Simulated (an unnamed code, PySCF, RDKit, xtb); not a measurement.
Pair of molecules: H2O (SMILES O) (first 3 atoms) with CH5N (SMILES CN); geometry from B3LYP-D3(BJ)/def2-TZVP, rigid monomers moved along the line of their centres of mass till H2···N5 is 2.67 Å.
(charge 0, multiplicity 1):
```xyz
10

O      0.036     0.487     0.461
H     -0.301     0.527     1.380
H     -0.521    -0.152     0.008
C      0.323    -0.464     4.584
N     -0.612     0.523     4.032
H      1.307    -0.304     4.143
H     -0.004    -1.464     4.297
H      0.420    -0.434     5.675
H     -0.332     1.464     4.283
H     -1.546     0.384     4.398
```

Interaction energies are E(AB) − E(A) − E(B) at the monomers' geometry in the complex; basis-set methods are counterpoise corrected. Rows marked so take none. RDKit's UFF carries no charges.

Cores are frozen in the correlated methods. CBS: X⁻³ extrapolation of the correlation energy, Hartree–Fock from the larger set. Rows in 6-311+G**, 6-31G* carry no dispersion term and start afresh at each structure (6-31G* with six Cartesian d functions). MP2/6-31G* freezes PySCF's default core.

Codes used: unnamed code (Gaussian orbitals); PySCF for 6-311+G** rows, 6-31G* rows, the dispersion terms; RDKit for the force fields; xtb for the GFN methods.

```json
[
 {"level": "UFF", "interaction energy (kcal/mol)": "-0.24"},
 {"level": "GFN-FF", "interaction energy (kcal/mol)": "-4.82"},
 {"level": "GFN1-xTB", "interaction energy (kcal/mol)": "-2.47"},
 {"level": "PBE-D3(BJ)/def2-TZVPPD", "interaction energy (kcal/mol)": "[?]"},
 {"level": "r2SCAN/def2-TZVPPD", "interaction energy (kcal/mol)": "-4.19"},
 {"level": "B3LYP/6-311+G** (no counterpoise)", "interaction energy (kcal/mol)": "-4.50"},
 {"level": "MP2/6-31G*", "interaction energy (kcal/mol)": "-4.49"},
 {"level": "MP2/aug-cc-pVTZ", "interaction energy (kcal/mol)": "-4.26"},
 {"level": "MP2/CBS(aug-cc-pVDZ, aug-cc-pVTZ) + ΔCCSD(T)/aug-cc-pVDZ", "interaction energy (kcal/mol)": "-4.28"}
]
```

### Question
Complete the blanks.

### Answer

- PBE-D3(BJ)/def2-TZVPPD, interaction energy (kcal/mol): -4.71

The unnamed code is an electronic-structure program.
